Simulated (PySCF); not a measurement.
## Telling isomers of C5H10O apart by NMR

Relativity neglected, gas phase, fast rotation and ring inversion assumed for equivalent nuclei, single conformer. B3LYP/pcJ-1 coupling constants (spin–dipole term left out of most H,H and C,H couplings); geometry from PBE0-D3(BJ)/def2-SVP; NMR shieldings at PBE0/pcSseg-1/GIAO; PySCF 2.14.0 with density-fitted response routines.

Referencing at the same level of theory: ¹H (σref 31.27) and ¹³C (σref 184.41) vs TMS. Multiplet labels drop J under 1 Hz and among equivalent protons, and merge close values. Unscaled 3J(H,H) run several per cent high. Shifts are as computed. Against solution values, carbons near 30 ppm lie about +2 ppm off and those near 130 ppm about +5 ppm. Of 1211 compounds with measured shifts, 218 miss one by over three times the rms of a fit or turn the order of signals round; such compounds aren't used in these exercises.

(1) Tabulate the signals of `C=COC(C)C`, `C=C(C)COC` and their relative energies.

(2) What is the quickest way to tell C=COC(C)C from C=C(C)COC?

## Answers

(1) 
```tsv
SMILES	carbon types	δC	δH	E rel. (kcal/mol)
C=COC(C)C	2×CH 1×CH2 2×CH3	157.7, 87.0, 67.1, 21.6	6.47 (m, 1H), 4.04 (dd, 1H), 4.02 (dd, 1H), 3.91 (sept of d, 1H), 1.20 (d, 6H)	0.0
C=C(C)COC	1×C 2×CH2 2×CH3	153.4, 118.1, 80.0, 59.2, 22.1	5.12 (sept, 1H), 5.05 (quint of t, 1H), 3.56 (t, 2H), 3.29 (s, 3H), 1.84 (t, 3H)	7.7
```

Energies are electronic energies at PBE0/pcSseg-1 on these geometries, without zero-point or thermal terms, each for the one conformer computed, which needn't be the lowest.

(2) Count the carbon signals: 4 against 5. The first has an alkene carbon bearing oxygen (CH) at 157.7 ppm, the second a fully substituted alkene carbon (C) at 153.4 ppm. In the proton spectra the most deshielded non-exchanging signals are 6.47 (m, 1H) and 5.12 (sept, J = 1.7 Hz, 1H).

Wall times with 16 atoms in the input: PBE0/pcSseg-1 NMR shielding (2 runs), 13 to 14 s each; B3LYP/pcJ-1 indirect spin-spin coupling (2 runs), 27 to 46 s each. They ran on one thread (processor not recorded). This isn't a like-for-like benchmark.
